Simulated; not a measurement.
# Band gap of α-phase S at several levels of theory

No measured value is used here.

| level (code) | value (eV) |
|---|---|
| LDA | 1.60 (indirect) |
| BLYP | 3.01 (cell blown up, see below) |
| PBEsol | 2.01 |
| r²SCAN+SOC | 2.49 |
| r²SCAN-D4 | 2.30 |
| r²SCAN+rVV10 | 2.22 (indirect) |
| HSE06+SOC | 3.27 |
| r²SCAN0 | 4.13 |

Computed values are for a static lattice.  BLYP: the PAW data were made under another functional than the one run. BLYP, PBEsol, r²SCAN+SOC, r²SCAN-D4, HSE06+SOC, r²SCAN0: the gap is read on the k mesh or supercell of the run alone and can be too large. BLYP, PBEsol, r²SCAN-D4: the relaxation could not lower the start's symmetry, so the cell can be a saddle point above a distorted one. BLYP was run without a dispersion correction and does not hold the S₈ molecules together: its cell swelled to several times the volume found at the other levels, so its gap is that of nearly separate molecules, not of the dense crystal. Values are at the level's own relaxed cell; r²SCAN+SOC at the r²SCAN cell; HSE06+SOC at the r²SCAN cell; r²SCAN0 at the r²SCAN cell. Cutoffs and k meshes differ between the levels. The program's density-functional and Hartree–Fock values are scalar-relativistic unless marked +SOC, with PAW data made under PBE.

The program is a first-principles code.
